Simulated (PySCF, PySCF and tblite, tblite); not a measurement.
# C₄H₈O: conformers and averaged spectra, part 3 of 4

PySCF and tblite. Atoms count from 0.

### 19 Couplings, conformer 1: B3LYP/pcJ-1

The job: settings as JSON, then the geometry in Å.

```
{"job": {"xc": "B3LYP", "basis": "pcJ-1", "kind": "j"}, "charge": 0, "multiplicity": 1}
C      1.436244     0.510095    -0.246328
C      0.499537    -0.176271     0.736043
C     -0.735694    -0.776544     0.069266
C     -1.651400     0.266402    -0.509656
O     -2.148551     0.225135    -1.601935
H      1.793377    -0.194861    -1.013560
H      2.317970     0.926812     0.262760
H      0.935898     1.338663    -0.773560
H      1.037187    -0.973660     1.273701
H      0.178202     0.541738     1.511627
H     -0.474335    -1.487769    -0.730080
H     -1.330517    -1.328019     0.821138
H     -1.862306     1.128765     0.182855
```

Standard output:

```text
coarse grid: 10392 points
cycle   1  E = -232.2801624222  dE =  4.151e-01  |g| = 8.395e-01  |ddm| = 2.680e+00
cycle   2  E = -231.7811436460  dE =  4.990e-01  |g| = 1.801e+00  |ddm| = 2.427e+00
cycle   3  E = -232.4125896644  dE = -6.314e-01  |g| = 1.943e-01  |ddm| = 1.952e+00
cycle   4  E = -232.4202302367  dE = -7.641e-03  |g| = 8.602e-02  |ddm| = 2.011e-01
cycle   5  E = -232.4219114362  dE = -1.681e-03  |g| = 1.227e-02  |ddm| = 6.581e-02
cycle   6  E = -232.4219416223  dE = -3.019e-05  |g| = 3.989e-03  |ddm| = 1.057e-02
cycle   7  E = -232.4219448558  dE = -3.234e-06  |g| = 1.036e-03  |ddm| = 4.199e-03
final grid: 99016 points
cycle   8  E = -232.4736178301  dE = -1.033e-04  |g| = 7.433e-03  |ddm| = 1.549e-02
cycle   9  E = -232.4735915265  dE =  2.630e-05  |g| = 1.372e-02  |ddm| = 1.296e-02
cycle  10  E = -232.4736279138  dE = -3.639e-05  |g| = 2.073e-03  |ddm| = 9.589e-03
cycle  11  E = -232.4736286945  dE = -7.807e-07  |g| = 5.301e-04  |ddm| = 1.802e-03
cycle  12  E = -232.4736287560  dE = -6.147e-08  |g| = 6.958e-05  |ddm| = 3.822e-04
cycle  13  E = -232.4736287571  dE = -1.069e-09  |g| = 1.721e-05  |ddm| = 7.413e-05
cycle  14  E = -232.4736287571  dE = -6.548e-11  |g| = 4.213e-06  |ddm| = 1.430e-05
converged SCF energy = -232.4736287571

Indirect spin-spin couplings (Hz)
  i      j    bonds     total        FC       PSO       DSO        SD
  0 C    1 C    1     36.838    36.956    -0.288     0.170         -
  0 C    2 C    2     -0.438    -0.268    -0.174     0.005         -
  0 C    3 C    3      1.145     1.105     0.008     0.031         -
  0 C    5 H    1    132.592   130.805     1.184     0.604         -
  0 C    6 H    1    133.424   131.638     1.218     0.568         -
  0 C    7 H    1    131.290   129.463     1.201     0.625         -
  0 C    8 H    2     -3.591    -3.574     0.212    -0.230         -
  0 C    9 H    2     -3.149    -3.146     0.207    -0.211         -
  0 C   10 H    3      3.864     3.846     0.015     0.002         -
  0 C   11 H    3     11.711    11.761     0.398    -0.448         -
  1 C    2 C    1     35.513    35.704    -0.397     0.207         -
  1 C    3 C    2     -0.076     0.106    -0.224     0.042         -
  1 C    4 O    3     -0.921    -0.999     0.033     0.044         -
  1 C    5 H    2     -3.951    -3.983     0.225    -0.193         -
  1 C    6 H    2     -2.587    -2.598     0.227    -0.216         -
  1 C    7 H    2     -3.655    -3.681     0.210    -0.184         -
  1 C    8 H    1    135.522   133.809     0.922     0.791         -
  1 C    9 H    1    129.787   127.996     0.970     0.821         -
  1 C   10 H    2     -1.903    -1.957     0.210    -0.157         -
  1 C   11 H    2     -5.393    -5.411     0.155    -0.137         -
  1 C   12 H    3      1.243     1.233    -0.072     0.081         -
  2 C    3 C    1     41.937    43.925    -2.234     0.246         -
  2 C    4 O    2      0.118    -2.059     2.132     0.045         -
  2 C    5 H    3      2.925     2.921    -0.025     0.030         -
  2 C    6 H    3     12.230    12.274     0.372    -0.417         -
  2 C    7 H    3      2.344     2.377    -0.036     0.004         -
  2 C    8 H    2     -3.117    -3.093     0.094    -0.117         -
  2 C    9 H    2     -3.801    -3.844     0.155    -0.112         -
  2 C   10 H    1    138.381   136.757     0.738     0.886         -
  2 C   11 H    1    127.834   125.853     1.128     0.853         -
  2 C   12 H    2     28.061    28.366    -0.131    -0.173         -
  3 C    4 O    1     34.099    12.933    21.209    -0.043         -
  3 C    6 H    4     -0.184    -0.205     0.238    -0.218         -
  3 C    8 H    3     13.522    13.521     0.357    -0.356         -
  3 C    9 H    3      4.862     5.031    -0.336     0.167         -
  3 C   10 H    2     -6.143    -5.729    -0.368    -0.045         -
  3 C   11 H    2     -6.665    -6.659    -0.043     0.037         -
  3 C   12 H    1    169.182   169.254    -1.099     1.027         -
  4 O    7 H    5     -0.345    -0.157    -0.166    -0.023         -
  4 O    8 H    4     -0.461    -0.489    -0.192     0.220         -
  4 O    9 H    4      0.615     0.169     0.258     0.188         -
  4 O   10 H    3     -1.583    -2.261     0.645     0.033         -
  4 O   11 H    3     -2.450    -2.729     0.044     0.235         -
  4 O   12 H    2     -3.957    -7.454     3.100     0.397         -
  5 H    6 H    2    -14.267   -14.331     2.658    -2.593         -
  5 H    7 H    2    -14.179   -14.270     2.458    -2.367         -
  5 H    8 H    3      4.318     4.441     0.508    -0.630         -
  5 H    9 H    3     16.679    16.780     2.723    -2.825         -
  5 H   10 H    4     -0.221    -0.257    -1.191     1.228         -
  5 H   11 H    4     -0.457    -0.378     1.399    -1.479         -
  6 H    7 H    2    -14.392   -14.473     2.588    -2.507         -
  6 H    8 H    3      3.936     4.062     0.436    -0.562         -
  6 H    9 H    3      3.579     3.697     0.399    -0.517         -
  6 H   10 H    4     -0.290    -0.212     1.419    -1.498         -
  6 H   11 H    4      2.000     2.042     1.640    -1.682         -
  7 H    8 H    3     17.714    17.819     2.723    -2.827         -
  7 H    9 H    3      4.393     4.506     0.418    -0.532         -
  7 H   10 H    4     -0.287    -0.189     0.404    -0.502         -
  7 H   11 H    4     -0.514    -0.427     1.584    -1.671         -
  8 H    9 H    2    -15.906   -16.023     2.143    -2.025         -
  8 H   10 H    3      2.722     2.820     0.484    -0.582         -
  8 H   11 H    3      6.479     6.562     0.073    -0.156         -
  8 H   12 H    4     -0.242    -0.197     1.384    -1.429         -
  9 H   10 H    3     15.276    15.349     2.685    -2.758         -
  9 H   11 H    3      2.951     3.015     0.325    -0.389         -
 10 H   11 H    2    -16.281   -16.439     2.187    -2.030         -
 10 H   12 H    3      7.477     7.629     2.615    -2.767         -
 11 H   12 H    3      0.004     0.066     0.656    -0.718         -
```

Wall time 21 s (1 thread of Arm Neoverse V2, shared host); peak memory 0.92 GiB.

Key values: HOMO -7.10 eV, LUMO -0.90 eV; dipole 2.91 D.

### 20 Couplings, conformer 2: B3LYP/pcJ-1

The job: settings as JSON, then the geometry in Å.

```
{"job": {"xc": "B3LYP", "basis": "pcJ-1", "kind": "j"}, "charge": 0, "multiplicity": 1}
C      1.782186    -0.212651    -0.209183
C      0.439158     0.312104     0.270635
C     -0.735913    -0.230549    -0.538190
C     -2.068766     0.224334    -0.014927
O     -2.951708     0.690887    -0.682233
H      1.964179     0.058580    -1.261082
H      1.829716    -1.311300    -0.139224
H      2.610284     0.196482     0.388718
H      0.297622     0.054335     1.335185
H      0.431881     1.414726     0.224269
H     -0.670395     0.046875    -1.601967
H     -0.732536    -1.336498    -0.485563
H     -2.200095     0.093163     1.094740
```

Standard output:

```text
coarse grid: 10392 points
cycle   1  E = -232.2811885692  dE =  4.153e-01  |g| = 8.408e-01  |ddm| = 2.700e+00
cycle   2  E = -231.7760734155  dE =  5.051e-01  |g| = 1.811e+00  |ddm| = 2.456e+00
cycle   3  E = -232.4142415948  dE = -6.382e-01  |g| = 1.908e-01  |ddm| = 1.974e+00
cycle   4  E = -232.4216024426  dE = -7.361e-03  |g| = 8.568e-02  |ddm| = 2.004e-01
cycle   5  E = -232.4232700663  dE = -1.668e-03  |g| = 1.364e-02  |ddm| = 6.717e-02
cycle   6  E = -232.4233080429  dE = -3.798e-05  |g| = 4.419e-03  |ddm| = 1.152e-02
cycle   7  E = -232.4233121393  dE = -4.096e-06  |g| = 9.270e-04  |ddm| = 4.722e-03
final grid: 99016 points
cycle   8  E = -232.4737735431  dE = -1.081e-04  |g| = 6.990e-03  |ddm| = 1.793e-02
cycle   9  E = -232.4737537530  dE =  1.979e-05  |g| = 1.209e-02  |ddm| = 1.186e-02
cycle  10  E = -232.4737825244  dE = -2.877e-05  |g| = 2.243e-03  |ddm| = 8.821e-03
cycle  11  E = -232.4737834189  dE = -8.945e-07  |g| = 5.270e-04  |ddm| = 1.907e-03
cycle  12  E = -232.4737834775  dE = -5.858e-08  |g| = 1.052e-04  |ddm| = 3.879e-04
cycle  13  E = -232.4737834800  dE = -2.590e-09  |g| = 1.309e-05  |ddm| = 9.774e-05
cycle  14  E = -232.4737834801  dE = -3.553e-11  |g| = 4.623e-06  |ddm| = 1.215e-05
converged SCF energy = -232.4737834801

Indirect spin-spin couplings (Hz)
  i      j    bonds     total        FC       PSO       DSO        SD
  0 C    1 C    1     37.634    37.790    -0.321     0.165         -
  0 C    2 C    2     -0.419    -0.207    -0.216     0.004         -
  0 C    3 C    3      7.415     7.388     0.075    -0.048         -
  0 C    4 O    4     -0.186    -0.095    -0.126     0.035         -
  0 C    5 H    1    132.597   130.824     1.196     0.577         -
  0 C    6 H    1    131.691   129.892     1.219     0.580         -
  0 C    7 H    1    133.633   131.873     1.211     0.549         -
  0 C    8 H    2     -3.985    -3.968     0.206    -0.223         -
  0 C    9 H    2     -3.485    -3.481     0.221    -0.225         -
  0 C   10 H    3      2.117     2.133     0.007    -0.023         -
  0 C   11 H    3      3.880     3.885    -0.012     0.006         -
  1 C    2 C    1     35.747    36.016    -0.475     0.207         -
  1 C    3 C    2      0.438     0.551    -0.154     0.041         -
  1 C    4 O    3     -1.146    -1.036    -0.151     0.042         -
  1 C    5 H    2     -4.102    -4.122     0.226    -0.205         -
  1 C    6 H    2     -3.911    -3.930     0.225    -0.206         -
  1 C    7 H    2     -2.416    -2.418     0.224    -0.222         -
  1 C    8 H    1    130.283   128.497     0.964     0.821         -
  1 C    9 H    1    132.303   130.564     0.923     0.816         -
  1 C   10 H    2     -2.031    -2.069     0.192    -0.154         -
  1 C   11 H    2     -6.396    -6.441     0.162    -0.118         -
  1 C   12 H    3      1.370     1.332    -0.032     0.070         -
  2 C    3 C    1     42.649    44.607    -2.200     0.243         -
  2 C    4 O    2     -0.004    -2.166     2.116     0.046         -
  2 C    5 H    3      2.398     2.395    -0.026     0.029         -
  2 C    6 H    3      2.910     2.921    -0.034     0.023         -
  2 C    7 H    3     11.734    11.773     0.373    -0.411         -
  2 C    8 H    2     -3.865    -3.896     0.145    -0.114         -
  2 C    9 H    2     -2.673    -2.653     0.085    -0.105         -
  2 C   10 H    1    138.251   136.634     0.731     0.886         -
  2 C   11 H    1    127.180   125.205     1.096     0.879         -
  2 C   12 H    2     28.139    28.437    -0.112    -0.186         -
  3 C    4 O    1     34.130    12.932    21.238    -0.040         -
  3 C    5 H    4     -0.373    -0.394     0.197    -0.175         -
  3 C    6 H    4     -0.318    -0.305     0.138    -0.151         -
  3 C    7 H    4      1.663     1.657     0.233    -0.227         -
  3 C    8 H    3      3.886     4.034    -0.321     0.173         -
  3 C    9 H    3      1.868     1.796    -0.066     0.138         -
  3 C   10 H    2     -6.451    -6.035    -0.357    -0.059         -
  3 C   11 H    2     -6.336    -6.313    -0.054     0.031         -
  3 C   12 H    1    169.817   169.886    -1.071     1.002         -
  4 O    7 H    5     -0.175    -0.195    -0.121     0.142         -
  4 O    8 H    4      0.531     0.159     0.190     0.182         -
  4 O   10 H    3     -1.643    -2.316     0.638     0.035         -
  4 O   11 H    3     -2.417    -2.738     0.082     0.240         -
  4 O   12 H    2     -3.997    -7.507     3.106     0.405         -
  5 H    6 H    2    -13.825   -13.898     2.602    -2.528         -
  5 H    7 H    2    -14.299   -14.361     2.695    -2.633         -
  5 H    8 H    3     16.758    16.866     2.740    -2.848         -
  5 H    9 H    3      4.339     4.459     0.484    -0.604         -
  5 H   10 H    4     -0.256    -0.276    -1.096     1.116         -
  5 H   11 H    4     -0.350    -0.252     0.411    -0.509         -
  5 H   12 H    5      0.228     0.271     1.058    -1.101         -
  6 H    7 H    2    -14.130   -14.194     2.696    -2.632         -
  6 H    8 H    3      4.340     4.453     0.481    -0.595         -
  6 H    9 H    3     16.430    16.538     2.743    -2.851         -
  6 H   10 H    4     -0.315    -0.216     0.486    -0.586         -
  6 H   11 H    4     -0.263    -0.296    -1.215     1.247         -
  7 H    8 H    3      3.952     4.074     0.407    -0.528         -
  7 H    9 H    3      3.707     3.829     0.405    -0.527         -
  7 H   10 H    4     -0.434    -0.351     1.404    -1.487         -
  7 H   12 H    5      0.181     0.207     0.755    -0.781         -
  8 H    9 H    2    -14.729   -14.852     2.081    -1.958         -
  8 H   10 H    3     15.260    15.337     2.680    -2.758         -
  8 H   11 H    3      3.956     4.018     0.360    -0.422         -
  8 H   12 H    4     -0.167    -0.243    -1.436     1.512         -
  9 H   10 H    3      4.749     4.830     0.331    -0.412         -
  9 H   11 H    3     16.548    16.630     2.690    -2.772         -
 10 H   11 H    2    -15.567   -15.735     2.120    -1.951         -
 10 H   12 H    3      7.566     7.719     2.640    -2.794         -
 11 H   12 H    3      0.045     0.107     0.602    -0.663         -
```

Wall time 21 s (1 thread of Arm Neoverse V2, shared host); peak memory 0.92 GiB.

Key values: HOMO -7.11 eV, LUMO -0.89 eV; dipole 2.95 D.

### 21 Couplings, conformer 3: B3LYP/pcJ-1

The job: settings as JSON, then the geometry in Å.

```
{"job": {"xc": "B3LYP", "basis": "pcJ-1", "kind": "j"}, "charge": 0, "multiplicity": 1}
C     -1.796121     0.148699    -0.050395
C     -0.340170     0.558887    -0.194252
C      0.629877    -0.547529     0.177313
C      2.078258    -0.171518     0.054915
O      2.477941     0.904192    -0.302493
H     -2.473051     0.972252    -0.323148
H     -2.032232    -0.144608     0.985623
H     -2.040123    -0.709099    -0.698216
H     -0.132235     0.880691    -1.227674
H     -0.126751     1.441423     0.430560
H      0.472870    -0.897765     1.215760
H      0.475413    -1.453107    -0.440703
H      2.800349    -0.986172     0.330309
```

Standard output:

```text
coarse grid: 10392 points
cycle   1  E = -232.2787645393  dE =  4.266e-01  |g| = 8.488e-01  |ddm| = 2.707e+00
cycle   2  E = -231.7398835664  dE =  5.389e-01  |g| = 1.852e+00  |ddm| = 2.777e+00
cycle   3  E = -232.4163906590  dE = -6.765e-01  |g| = 1.840e-01  |ddm| = 2.262e+00
cycle   4  E = -232.4229284810  dE = -6.538e-03  |g| = 8.905e-02  |ddm| = 2.021e-01
cycle   5  E = -232.4247293461  dE = -1.801e-03  |g| = 1.263e-02  |ddm| = 7.067e-02
cycle   6  E = -232.4247607999  dE = -3.145e-05  |g| = 4.355e-03  |ddm| = 1.079e-02
cycle   7  E = -232.4247648288  dE = -4.029e-06  |g| = 9.096e-04  |ddm| = 4.725e-03
final grid: 99016 points
cycle   8  E = -232.4755625213  dE = -1.058e-04  |g| = 7.360e-03  |ddm| = 1.694e-02
cycle   9  E = -232.4755400704  dE =  2.245e-05  |g| = 1.293e-02  |ddm| = 1.359e-02
cycle  10  E = -232.4755723183  dE = -3.225e-05  |g| = 2.205e-03  |ddm| = 1.023e-02
cycle  11  E = -232.4755732079  dE = -8.895e-07  |g| = 5.432e-04  |ddm| = 2.004e-03
cycle  12  E = -232.4755732725  dE = -6.458e-08  |g| = 8.180e-05  |ddm| = 3.920e-04
cycle  13  E = -232.4755732740  dE = -1.573e-09  |g| = 1.332e-05  |ddm| = 8.660e-05
cycle  14  E = -232.4755732741  dE = -3.661e-11  |g| = 3.022e-06  |ddm| = 1.142e-05
converged SCF energy = -232.4755732741

Indirect spin-spin couplings (Hz)
  i      j    bonds     total        FC       PSO       DSO        SD
  0 C    1 C    1     37.652    37.766    -0.284     0.170         -
  0 C    2 C    2     -0.006     0.207    -0.217     0.004         -
  0 C    3 C    3      5.937     5.899     0.094    -0.056         -
  0 C    5 H    1    133.648   131.875     1.219     0.554         -
  0 C    6 H    1    130.744   128.908     1.253     0.584         -
  0 C    7 H    1    130.780   128.945     1.252     0.583         -
  0 C    8 H    2     -3.363    -3.354     0.212    -0.221         -
  0 C    9 H    2     -3.380    -3.370     0.210    -0.220         -
  0 C   10 H    3      2.663     2.677    -0.004    -0.010         -
  0 C   11 H    3      2.566     2.580    -0.001    -0.013         -
  0 C   12 H    4      0.916     0.904     0.295    -0.284         -
  1 C    2 C    1     38.621    39.062    -0.655     0.214         -
  1 C    3 C    2     -1.753    -1.626    -0.144     0.017         -
  1 C    4 O    3     -1.449    -1.592     0.146    -0.004         -
  1 C    5 H    2     -2.494    -2.505     0.218    -0.207         -
  1 C    6 H    2     -3.969    -4.009     0.237    -0.198         -
  1 C    7 H    2     -3.969    -4.008     0.236    -0.198         -
  1 C    8 H    1    133.655   131.926     0.865     0.864         -
  1 C    9 H    1    133.659   131.932     0.863     0.864         -
  1 C   10 H    2     -3.013    -3.041     0.174    -0.147         -
  1 C   11 H    2     -2.998    -3.024     0.174    -0.148         -
  1 C   12 H    3      3.521     3.567     0.380    -0.426         -
  2 C    3 C    1     41.537    43.589    -2.295     0.243         -
  2 C    4 O    2      0.742    -1.642     2.340     0.044         -
  2 C    5 H    3     12.278    12.303     0.387    -0.411         -
  2 C    6 H    3      2.644     2.653    -0.035     0.026         -
  2 C    7 H    3      2.570     2.580    -0.033     0.023         -
  2 C    8 H    2     -4.150    -4.164     0.099    -0.085         -
  2 C    9 H    2     -4.169    -4.184     0.100    -0.085         -
  2 C   10 H    1    127.797   125.849     1.073     0.875         -
  2 C   11 H    1    127.904   125.958     1.073     0.874         -
  2 C   12 H    2     27.516    27.863    -0.138    -0.209         -
  3 C    4 O    1     33.987    13.073    20.958    -0.044         -
  3 C    5 H    4      1.645     1.665     0.250    -0.271         -
  3 C    6 H    4     -0.289    -0.289     0.179    -0.179         -
  3 C    7 H    4     -0.294    -0.294     0.181    -0.181         -
  3 C    8 H    3      1.950     2.138    -0.209     0.021         -
  3 C    9 H    3      2.025     2.216    -0.215     0.024         -
  3 C   10 H    2     -5.483    -5.324    -0.182     0.024         -
  3 C   11 H    2     -5.461    -5.301    -0.182     0.022         -
  3 C   12 H    1    173.007   173.071    -1.035     0.971         -
  4 O   10 H    3     -2.150    -2.706     0.279     0.277         -
  4 O   11 H    3     -2.139    -2.699     0.282     0.278         -
  4 O   12 H    2     -4.125    -7.567     3.035     0.407         -
  5 H    6 H    2    -14.293   -14.361     2.670    -2.602         -
  5 H    7 H    2    -14.277   -14.346     2.672    -2.604         -
  5 H    8 H    3      3.904     4.020     0.391    -0.507         -
  5 H    9 H    3      3.990     4.105     0.380    -0.496         -
  5 H   10 H    4     -0.325    -0.241     1.420    -1.503         -
  5 H   11 H    4     -0.340    -0.256     1.423    -1.507         -
  5 H   12 H    5      1.297     1.345     1.174    -1.223         -
  6 H    7 H    2    -13.615   -13.697     2.592    -2.509         -
  6 H    8 H    3     17.260    17.360     2.715    -2.815         -
  6 H    9 H    3      4.237     4.350     0.477    -0.590         -
  6 H   10 H    4     -0.215    -0.235    -1.136     1.157         -
  6 H   11 H    4     -0.286    -0.186     0.445    -0.545         -
  7 H    8 H    3      4.305     4.418     0.472    -0.585         -
  7 H    9 H    3     17.290    17.391     2.713    -2.814         -
  7 H   10 H    4     -0.285    -0.185     0.439    -0.539         -
  7 H   11 H    4     -0.213    -0.231    -1.115     1.133         -
  8 H    9 H    2    -16.382   -16.526     1.897    -1.752         -
  8 H   10 H    3     14.743    14.829     2.682    -2.769         -
  8 H   11 H    3      3.991     4.071     0.374    -0.455         -
  8 H   12 H    4     -0.668    -0.545     1.463    -1.587         -
  9 H   10 H    3      3.881     3.962     0.386    -0.467         -
  9 H   11 H    3     14.772    14.859     2.681    -2.768         -
  9 H   12 H    4     -0.668    -0.543     1.463    -1.588         -
 10 H   11 H    2    -23.261   -23.454     1.930    -1.737         -
 10 H   12 H    3      0.368     0.442     0.233    -0.308         -
 11 H   12 H    3      0.352     0.428     0.238    -0.314         -
```

Run time: 21 s. Hardware: 1 thread of Arm Neoverse V2, shared host; peak memory 0.92 GiB.

This run: HOMO -7.16 eV, LUMO -0.80 eV; dipole 2.62 D.

(Continued in part 4 of 4.)
